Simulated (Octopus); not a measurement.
**CF3 (trifluoromethyl radical) at USVWN5 (scalar, in the pseudopotentials, sg15 potentials, pseudopotentials sg15, grid spacing 0.15 angstrom)**

Aim: the vertical ionisation energy of CF3 (trifluoromethyl radical) at USVWN5 (scalar, in the pseudopotentials, sg15 potentials, pseudopotentials sg15, grid spacing 0.15 angstrom), from 2 runs. 

The calculation is run with Octopus 16.4.

## 1. The structure to begin with

CF3: 4 atoms, total charge 0, spin state doublet. As SMILES, `F[C](F)F`. The shape is that of a PBE0-D4/def2-TZVP optimisation.

Bond lengths: F1–C2 1.313 Å, C2–F3 1.313 Å, C2–F4 1.313 Å. Angles: F1–C2–F3 111.4°, F1–C2–F4 111.4°, F3–C2–F4 111.4°.

## 2. Energy and gradient at USVWN5 (scalar, in the pseudopotentials, sg15 potentials, pseudopotentials sg15, grid spacing 0.15 angstrom)

geometry.xyz reads:

```xyz
4

F     -1.227500     0.024900     0.265375
C     -0.039500    -0.059500    -0.286725
F      0.658900    -1.044900     0.227275
F      0.608100     1.079500    -0.205925
```

Started as:

```console
$ OMP_NUM_THREADS=1 octopus > gs.log
```

What it wrote:

```text
Version                : 16.4
[... 61 lines left out ...]
** Warning:
[... 78 lines left out ...]
Converged eigenvectors: 0
[... 6 lines left out ...]
  [output of 8 eigenvalues skipped: maximum error = 5.2E+00]
[... 18 lines left out ...]
#  State  Spin  Eigenvalue [eV]  Occupation    Error
[... 5 lines left out ...]
  [output of 8 eigenvalues skipped: maximum error = 9.5E-01]
[... 75 lines left out ...]
Converged eigenvectors: 0
#  State  Spin  Eigenvalue [eV]  Occupation    Error
[... 5 lines left out ...]
  [output of 8 eigenvalues skipped: maximum error = 3.9E-06]
[... 18 lines left out ...]
#  State  Spin  Eigenvalue [eV]  Occupation    Error
[... 5 lines left out ...]
  [output of 8 eigenvalues skipped: maximum error = 2.8E-06]
[... 14 lines left out ...]
Info: SCF converged in   23 iterations
[... 1 line left out ...]
**   Some of the states are not fully converged!
[... 1 line left out ...]
Octopus emitted 3 warnings.
```

Wall time 2.9 min (1 thread of Intel Xeon Platinum 8259CL at 2.50GHz (Skylake/Cascade Lake), shared host); peak memory 0.28 GiB.

## 3. The singlet cation

geometry.xyz is that of step 2.

Started as:

```console
$ OMP_NUM_THREADS=1 octopus > gs.log
```

What it wrote:

```text
Version                : 16.4
[... 61 lines left out ...]
** Warning:
[... 68 lines left out ...]
Converged eigenvectors: 0
#  State  Eigenvalue [eV]  Occupation    Error
[... 9 lines left out ...]
Converged eigenvectors: 0
#  State  Eigenvalue [eV]  Occupation    Error
[... 64 lines left out ...]
Converged eigenvectors: 0
#  State  Eigenvalue [eV]  Occupation    Error
[... 9 lines left out ...]
Converged eigenvectors: 0
#  State  Eigenvalue [eV]  Occupation    Error
[... 6 lines left out ...]
Info: SCF converged in   22 iterations
[... 1 line left out ...]
**   Some of the states are not fully converged!
[... 1 line left out ...]
Octopus emitted 3 warnings.
```

Wall time 97 s (1 thread of Intel Xeon Platinum 8259CL at 2.50GHz (Skylake/Cascade Lake), shared host); peak memory 0.21 GiB.

## 4. What came out

Level: USVWN5 (scalar, in the pseudopotentials, sg15 potentials, pseudopotentials sg15, grid spacing 0.15 angstrom).

```
                                          quantity         value
                         doublet CF3: total energy  -76.96878 Eh
                        doublet CF3: dipole moment        0.12 D
   doublet CF3: HOMO energy (highest over α and β)      -6.08 eV
             doublet CF3: largest force on an atom    0.767 eV/Å
                      singlet cation: total energy  -76.57798 Eh
                       singlet cation: HOMO energy     -19.13 eV
          singlet cation: largest force on an atom    9.083 eV/Å
vertical ionisation energy (to the singlet cation)     10.634 eV
```

**Reading.** Removing an electron at fixed nuclei costs 10.63 eV (1026 kJ/mol). The largest force (doublet CF3) is 0.77 eV/Å: the shape isn't a stationary point for this species at this level. 
